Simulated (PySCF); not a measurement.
Identify the unknown among the candidates.

All candidates are C4H8O.

* UV, first state: lowest singlet excitation: 6.36 eV (195 nm, f = 0.031) [TDDFT CAM-B3LYP/def2-SVPD]
* UV, strongest line: among the 10 lowest singlet transitions: S2 at 7.00 eV (177 nm, f = 0.318) [TDDFT CAM-B3LYP/def2-SVPD]
* Polarisability: 56.0 au [CAM-B3LYP/def2-SVPD]
* Couplings: largest of the computed one-bond spin–spin couplings (means over like bonds): 13C–1H +172.5, 13C–1H +166.0, 13C–1H +148.0 (×3), 13C–1H +134.3 (×3), 13C–13C +87.4, 13C–13C +55.9, 17O–13C +26.9, 17O–13C +22.8 Hz [B3LYP/pcJ-1, spin–dipole term left out]
* Valence photoelectron: vertical ionisation energy: 8.77 eV [ΔSCF CAM-B3LYP/def2-SVPD]
* 13C NMR: chemical shifts (computed TMS as zero) by class: 167.8 (1 C), 83.1 (1 C), 54.3 (1 C), 23.2 (1 C) ppm [GIAO PBE0/pcSseg-1]
* NMR, other nuclei: isotropic shieldings of nuclei other than C and H, by class: 209 (1 O) ppm [GIAO PBE0/pcSseg-1]
* Rotational structure: rotational constants A, B, C: 9.051, 4.125, 2.939 GHz [PBE0-D3(BJ)/def2-SVP]
* Triplet: lowest triplet excitation (Tamm–Dancoff): 4.41 eV [TDA CAM-B3LYP/def2-SVPD]
* Dipole: 0.56 D [CAM-B3LYP/def2-SVPD]

The electronic properties come from PySCF, for the isolated species, density fitting. Levels stand in brackets. Geometry: PBE0-D3(BJ)/def2-SVP, one conformer, isolated molecule. NMR values are class means; diastereotopic atoms form classes of their own.

**Question.** Which candidate is it?
A. `C=C(C)OC`
B. `CC(C)C=O`
C. `COC1CC1`
D. `CCCC=O`
E. `OC1CCC1`

**Answer.** A. It is `C=C(C)OC`. Numbering: `[CH2:1]=[C:2]([CH3:3])[O:4][CH3:5]`. Its formula, C4H8O, gives 1 degree of unsaturation: 0 rings and 1 π bond in the structure found. 4 carbons fall into 4 classes; from least to most shielded: vinylic carbon bearing oxygen [C2] (167.8 ppm), terminal =CH2 carbon [C1] (83.1 ppm), methoxy carbon [C5] (54.3 ppm), allylic carbon [C3] (23.2 ppm). The other shieldings belong to: 209 ppm, ether oxygen [O4]. The couplings run between: +172.5 Hz, terminal =CH2 carbon [C1] and its hydrogen; +166.0 Hz, terminal =CH2 carbon [C1] and its hydrogen; +148.0 Hz, methoxy carbon [C5] and its hydrogen (with 2 like pairs); +134.3 Hz, allylic carbon [C3] and its hydrogen (with 2 like pairs); +87.4 Hz, terminal =CH2 carbon [C1] and vinylic carbon bearing oxygen [C2]; +55.9 Hz, vinylic carbon bearing oxygen [C2] and allylic carbon [C3]; +26.9 Hz, ether oxygen [O4] and vinylic carbon bearing oxygen [C2]; +22.8 Hz, ether oxygen [O4] and methoxy carbon [C5]. The first electron is taken from the HOMO, whose largest Löwdin shares are 0.38 on the terminal =CH2 carbon, 0.24 on the vinylic carbon bearing oxygen, 0.21 on the ether oxygen and 0.04 on a vinylic hydrogen. The optimised geometry has point group Cs and is an asymmetric top.

The others, at the same levels:
- `OC1CCC1` fails: its computed lowest singlet excitation is 6.82 eV (182 nm, f = 0.008) (against 6.36 eV), vertical ionisation energy is 10.09 eV (against 8.77 eV) and lowest triplet excitation (Tamm–Dancoff) is 6.55 eV (against 4.41 eV).
- `COC1CC1` fails: it has 3 carbon classes against 4; its computed 13C shifts are 58.0 (1 C), 54.3 (1 C), 6.4 (2 C) ppm, lowest singlet excitation is 7.19 eV (173 nm, f = 0.015) (against 6.36 eV) and vertical ionisation energy is 9.57 eV (against 8.77 eV).
- `CCCC=O` fails: its computed 13C shifts are 203.9 (1 C), 51.0 (1 C), 17.0 (1 C), 15.0 (1 C) ppm, rotational constant A is 15.138 GHz (against 9.051 GHz) and smallest rotational constant is 2.287 GHz (against 2.939 GHz).
- `CC(C)C=O` fails: its computed lowest singlet excitation is 4.32 eV (287 nm, f = 0.000) (against 6.36 eV), vertical ionisation energy is 9.93 eV (against 8.77 eV) and lowest triplet excitation (Tamm–Dancoff) is 3.73 eV (against 4.41 eV).

Each candidate is one conformer, not necessarily the lowest. The conformers computed, where there is a choice (atom-mapped SMILES and torsion angles):
- `[CH2:1]=[C:2]([CH3:3])[O:4][CH3:5]`: C1–C2–O4–C5 0°
- `[OH:1][CH:2]1[CH2:3][CH2:4][CH2:5]1`: H–O1–C2–C3 176°
- `[CH3:1][O:2][CH:3]1[CH2:4][CH2:5]1`: C1–O2–C3–C4 -152°
- `[CH3:1][CH2:2][CH2:3][CH:4]=[O:5]`: C1–C2–C3–C4 179°, C2–C3–C4–O5 -1°
- `[CH3:1][CH:2]([CH3:3])[CH:4]=[O:5]`: C1–C2–C4–O5 0°

Wall-clock times with 13 atoms in the input: PBE0/pcSseg-1 NMR shielding (3 runs), 8.6 to 19 s each; B3LYP/pcJ-1 indirect spin-spin coupling, 20 s; PBE0-D3(BJ)/def2-SVP geometry optimisation (2 runs), 37 to 41 s each; TDDFT CAM-B3LYP/def2-SVPD (4 runs), 34 s to 2 min each. They ran on one thread of Arm Neoverse N1 (where recorded). The times give a sense of scale, and aren't a controlled comparison. Some hosts were shared, so the times are rough.
